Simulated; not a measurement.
Reactions of C$_{2}$H$_{4}$FNO (`NC1(F)CO1`).

Computed with an electronic-structure code on PBE0-D4/def2-TZVP structures; ΔE is electronic, products minus reactants. CCSD(T)/CBS is the MP2 limit (def2-TZVPP, def2-QZVPP) plus CCSD(T) − MP2 in def2-TZVPP, frozen cores. Small cases extrapolate CCSD(T) itself. Open shells (•) are unrestricted, without spin–orbit coupling. Spin–orbit coupling would lower the free atoms: a little for C, F, O. Each species was taken in one conformer, which may not be the lowest.

Order these by ΔE at CCSD(T)/CBS, lowest first. (Estimate.)
A. `NC1(F)CO1` → `N/C(F)=C\O`
B. `NC1(F)CO1` → 2 C• + F• + 4 H• + N• + O•
C. `NC1(F)CO1` + H₂ → `NC1CO1` + H–F
D. `NC1(F)CO1` + H₂S → `FC1(S)CO1` + NH₃
E. `NC1(F)CO1` → `FC1NCO1`
F. `NC1(F)CO1` + CH₃SH → `CSC1(F)CO1` + NH₃

C (-71.8 kJ/mol), A (-30.6 kJ/mol), F (+0.2 kJ/mol), E (+8.4 kJ/mol), D (+16.8 kJ/mol), B (+3513.4 kJ/mol).

Largest T1 diagnostic: 0.012, for `FC1(S)CO1`.

Extrapolated directly: `NC1(F)CO1` → 2 C• + F• + 4 H• + N• + O•.

Wall-clock times of runs on species here: PBE0-D4/def2-TZVP vibrational analysis (10 runs), 0.15 s to 3.5 min each. They ran on 2 to 4 threads of various AMD EPYC, Arm Neoverse and Intel Xeon processors (where recorded). Some shared hosts; development build.
